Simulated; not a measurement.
```yaml
crystal:
  periodic: [false, false, false]
  atoms:
    - {symbol: C, position_ang: [-0.507336, 2.127439, -1.295745]}
    - {symbol: C, position_ang: [0.044981, 1.154222, -0.517366]}
    - {symbol: C, position_ang: [0.125061, -0.352497, 0.203645]}
    - {symbol: C, position_ang: [0.300090, -0.270119, 1.812147]}
    - {symbol: N, position_ang: [0.273629, -1.600658, -0.489821]}
    - {symbol: H, position_ang: [-1.476880, 2.408541, -1.303891]}
    - {symbol: H, position_ang: [0.663887, 2.997343, -1.415022]}
    - {symbol: H, position_ang: [0.402165, 0.864061, 2.364908]}
    - {symbol: H, position_ang: [0.102165, 0.814061, 2.064908]}
    - {symbol: H, position_ang: [1.104510, -0.863936, 1.693361]}
    - {symbol: H, position_ang: [0.284284, -1.577096, -1.785192]}
    - {symbol: H, position_ang: [-0.436033, -2.292957, -0.186101]}
basis:
  gaussian: {orbitals: "6-31G*", fitting: {mean_field: cc-pVTZ-jkfit}}
magnetization: {spin_polarized: true, initial_magnetization: 2}
hamiltonian: {xc: {name: BHLYP}, dispersion: d3bjatm}
```

```sh
$ dft run in.yaml --threads 4 --pin off --events-out ev --progress --plain --max-ram 10444MiB
```

Shortened log:

```
Functional definition: BHLYP
605 factors; integrals over basis functions are off by at most 1.7e-1 eV
mean field evaluation 1: about -5722.5571 eV, gradient 2.9e1 eV
mean field evaluation 2: about -5724.0240 eV, gradient 2.6e1 eV
mean field evaluation 4: about -5727.3081 eV, gradient 2.9e0 eV
mean field evaluation 8: about -5727.5237 eV, gradient 3.1e-1 eV
mean field evaluation 16: about -5727.5298 eV, gradient 2.2e-2 eV
mean field -5727.52983855 eV, -210.4828393075 hartree, gradient 7.0e-5 eV, S^2 2.058207; 2 other end points of the search recorded, 0 dependent functions left out
reference -5727.52999202 eV, -210.4828449475 hartree; 20, 18 occupied and 69, 71 virtual orbitals, 605 factors
Total energy: -5727.80546029 eV, -210.4929682196 hartree
```

**Question.** Something in this input is off. What?

**Answer.** One atom was put on top of another. The calculation finished and met its thresholds. The result belongs to that input, not to the molecule as meant.
